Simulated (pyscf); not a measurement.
**Atom transfer: F–C(F)(F)–O–SiH₃ (SMILES FC(F)(F)O[SiH3]) + H• (SMILES [H]) → F–C•(F)–O–SiH₃ (SMILES F[C](F)O[SiH3]) + HF (SMILES F)**

Gas phase, doublet surface, charge 0. Bonds broken: C2–F4. Bonds formed: F4–H10. Structures and frequencies: ωB97X-D3(BJ)/def2-SVP in PySCF.

Transition state (Å):

```xyz
10

F     -0.8111    -0.5578     2.0053
C     -0.9324    -0.9547     0.7540
F     -1.0773    -2.2606     0.7018
F     -2.4547    -0.2857     0.2180
O     -0.0236    -0.4780    -0.0650
Si    -0.3051     0.7606    -1.2178
H      1.0472     1.0110    -1.7688
H     -1.2275     0.2701    -2.2695
H     -0.8366     1.9644    -0.5345
H     -3.5191     0.1958    -0.1778
```

One imaginary mode, 1884i cm⁻¹; descent along it reached the two sides named.

```json
[
 {"bond": "C2–F4", "change": "breaks", "reactant side (Å)": "1.350", "saddle": "1.747", "product side": "2.8"},
 {"bond": "F4–H10", "change": "forms", "reactant side (Å)": "3.2", "saddle": "1.233", "product side": "0.936"}
]
```

Electronic energies relative to the separated reactants (kcal/mol):

```tsv
level	barrier	reaction energy	reverse barrier
ωB97X-D3(BJ)/def2-TZVP	39.4	-8.8	48.2
PBE/def2-TZVP	23.7	-10.6	34.3
r²SCAN/def2-TZVP	26.6	-10.4	37.0
B3LYP-D3(BJ)/def2-TZVP	28.1	-13.3	41.4
PBE0-D3(BJ)/def2-TZVP	33.3	-8.9	42.2
M06-2X/def2-TZVP	39.4	-7.5	46.9
ωB97M-D3(BJ)/def2-TZVP	37.3	-8.2	45.6
HF/def2-TZVP	62.0	-7.1	69.1
```

With ωB97M-D3(BJ)/def2-TZVP energies and thermal terms (ideal gas, 1 atm, RRHO with modes under 100 cm⁻¹ raised to 100, one conformer, R ln 2 for chiral ones without a mode under 150 cm⁻¹), in kcal/mol:

| T (K) | ΔH‡ | ΔG‡ | ΔH | ΔG |
|---|---|---|---|---|
| 298 | 36.8 | 43.6 | -5.1 | -8.8 |
| 600 | 36.6 | 50.7 | -5.7 | -12.4 |
| 900 | 36.3 | 57.8 | -6.6 | -15.6 |
| 1200 | 36.1 | 64.9 | -7.5 | -18.5 |

From the product side, O=C(F)–F + SiH₃• + HF lies, by one bond made or cut, 23.1 kcal/mol under this saddle at ωB97M-D3(BJ). One saddle was located; it need not be the lowest between these sides. The angle at the transferred F is 179°.
